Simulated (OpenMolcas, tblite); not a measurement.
**How methods differ on C3H4F2 (SMILES C/C(F)=C/F)**

C3H4F2 has 9 atoms, charge 0, and is taken as a singlet. SMILES: `C/C(F)=C/F`. The coordinates come from a PBE0-D4/def2-TZVP relaxation.

Each level gives the HOMO–LUMO gap (eV). The values are calculated.

```csv
level,kind,program,value (eV),CPU time
GFN2-xTB,semi-empirical,tblite,5.05,—
HF/def2-SVP,Hartree–Fock,OpenMolcas,14.79,8.5 s
SVWN5/def2-SVP,LDA,OpenMolcas,5.44,28 s
BLYP/def2-SVP,GGA,OpenMolcas,5.47,40 s
M06-L/def2-SVP,meta-GGA,OpenMolcas,5.98,51 s
BHLYP/def2-SVP,global hybrid,OpenMolcas,10.21,35 s
B2PLYP/def2-SVP,double hybrid,OpenMolcas,10.49,26 s
```

The values span 5.05 to 14.79 eV. Orbital gaps aren't excitation energies, and those of double hybrids come from the SCF part alone; they tend to grow with the share of exact exchange. Times are those of the runs behind each value, whatever else they computed, on shared processors of several kinds: orders of magnitude only.

Hardware for the timed runs behind this: one thread of Arm Neoverse V1. The hosts were shared with other jobs.
